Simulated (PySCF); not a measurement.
Species: 2-chlorothiophene, C4H3ClS.
Geometry (GFN2-xTB, Å), atoms numbered from 1 in this order:
```
atom  x, y, z in Å
Cl1    2.938    0.414    0.207
C2     1.235    0.308    0.093
C3     0.494   -0.825   -0.024
C4    -0.891   -0.547   -0.092
C5    -1.168    0.778   -0.028
S6     0.254    1.737    0.120
H7     0.917   -1.811   -0.058
H8    -1.642   -1.310   -0.187
H9    -2.123    1.262   -0.058
```

NICS = −σ at a ghost point: NICS(0) at the centroid of the ring atoms, NICS(1) 1 Å to either side along the normal of their mean plane, zz for the tensor component along that normal. Level: GIAO PBE0/pcSseg-1 (PySCF, non-relativistic, gas phase) on the GFN2-xTB geometry, one conformer.

Ring bond lengths (Å), with Mayer bond orders in brackets: C2–C3 1.359 (1.50), C3–C4 1.414 (1.26), C4–C5 1.355 (1.59), C5–S6 1.721 (1.15), S6–C2 1.734 (1.12).

Q: What do the NICS probes read (ppm)?

A: 
```json
{"ring": "C2–C3–C4–C5–S6", "type": "5-membered ring with S; formal bonds all aromatic", "NICS(0)": "-12.6", "NICS(1), two faces": "-10.6 / -10.6", "NICS(1)zz, two faces": "-24.5 / -24.5", "rms pucker (Å)": "0.00", "centre to ring atoms, mean (Å)": "1.28"}
```

Q: What do they say, and how far can they be read as aromaticity?

A: 
- C2–C3–C4–C5–S6: mean NICS(1)zz -24.5 ppm, shielded. For a flat ring without four-coordinate atoms the NICS criterion counts such a value as aromatic.

Q: How equal are the bonds by HOMA? Use HOMA with the parameters of Krygowski (1993).

A: 
- C2–C3–C4–C5–S6: HOMA 0.77; the largest term is that of S6–C2, α(R − Ropt)² = 0.30. The geometric and the magnetic index point the same way.

Q: Give the inner angles of the rings and the Hirshfeld charges of the ring atoms.

A: 
- C2–C3–C4–C5–S6: C2 112.3° (-0.025 e), C3 112.0° (-0.082 e), C4 113.0° (-0.069 e), C5 112.3° (-0.083 e), S6 90.4° (+0.106 e); sum 540.0° against 540° for a flat convex ring.

Q: What are the shieldings of the ring atoms and their hydrogens in the same run (means over atoms taken as equivalent)?

A: 
| atoms | environment | σ isotropic (ppm) |
| --- | --- | --- |
| C2 | aromatic C–Cl carbon | 39.4 |
| C3 | aromatic CH carbon | 55.6 |
| C4 | aromatic CH carbon | 56.5 |
| C5 | aromatic CH next to a ring sulfur | 54.5 |
| S6 | thiophene-type sulfur | 255.3 |
| H7 | aromatic hydrogen | 24.68 |
| H8 | aromatic hydrogen | 24.67 |
| H9 | aromatic hydrogen | 24.76 |

The run took about 11 s of CPU time (grids of density and orbitals included) (one thread, shared machine). This is the whole shielding run at PBE0/pcSseg-1, SCF included.
